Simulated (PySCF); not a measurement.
Gas-phase reaction: 2 C₄H₈ (trans-2-butene) = C₄H₆ (cyclic) + C₄H₁₀ (n-butane)

Energies from PySCF, thermal terms from the rigid-rotor harmonic-oscillator model, ideal gas at 1 bar. Table values come from the NASA 1993 polynomials. S°(298 K) at PBE0/def2-TZVP differs from the NASA 1993 table for C₄H₁₀ (n-butane) (-9 J/mol/K); whether the harmonic model or the table's entry is off was not settled. † marks an energy on the PBE0/def2-TZVP geometry and frequencies; other levels use their own. MP2 and CCSD(T) freeze the core. 6-31G* has spherical d functions here. All species are closed-shell singlets. MP2 isn't extrapolated to the basis-set limit; its ΔH°(298 K) is 45.0 kJ in def2-SVP and 47.8 kJ in def2-TZVPP. CCSD(T) isn't extrapolated to the basis-set limit. The harmonic model lacks anharmonicity and excited electronic states, which grow with temperature; levels with a mode under 35 cm⁻¹ are left out. Internal rotation in C₄H₈ (trans-2-butene), C₄H₁₀ (n-butane) is treated as a harmonic vibration of one conformer, which makes the entropy rough. The table's entry may be an old estimate for C₄H₈ (trans-2-butene), C₄H₆ (cyclic) (not checked at source).

```csv
level,"ΔH°(298 K), kJ",minus table,"ΔG°(2000 K), kJ"
table,52.9,-,92.7
CCSD(T)/def2-SVP†,54.0,1.1,110.4
HF/6-31G*,63.8,10.9,123.2
HF/def2-TZVP†,74.9,22.0,131.3
MP2/def2-SVP†,45.0,-7.9,101.4
PBE/def2-TZVP†,57.6,4.7,114.0
PBE0/def2-SVP†,40.8,-12.1,97.2
r2SCAN/def2-TZVP†,61.7,8.8,118.1
LDA/def2-TZVP†,40.8,-12.1,97.3
ωB97M-V/def2-TZVP†,53.2,0.3,109.6
ωB97X-V/def2-TZVP†,45.9,-7.0,102.4
```
